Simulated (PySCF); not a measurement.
For zinc-blende AlN (metastable phase), PBE0 in PySCF (GTH pseudopotentials, Gaussian basis) gives:

```
Property                         Result
------------------------------  -------
equilibrium lattice constant a  4.352 Å
bulk modulus                    210 GPa
```

Question: What does MP2 (PySCF, GTH pseudopotentials with an all-electron correction, Gaussian basis) give for the same quantities?

Answer: 
- lattice constant a: 4.388 Å (goes up by 0.8 %)
- bulk modulus: 205 GPa (shrinks by 2.4 %)

Changes are worked out from the printed values. Each level's numerical uncertainty is about 0.02 Å in a and 3 % in the bulk modulus, so the two bulk moduli agree within it.

Unless a cell is named, each level is at its own relaxed cell (PBE0 10.30, MP2 10.56 Å³/atom).
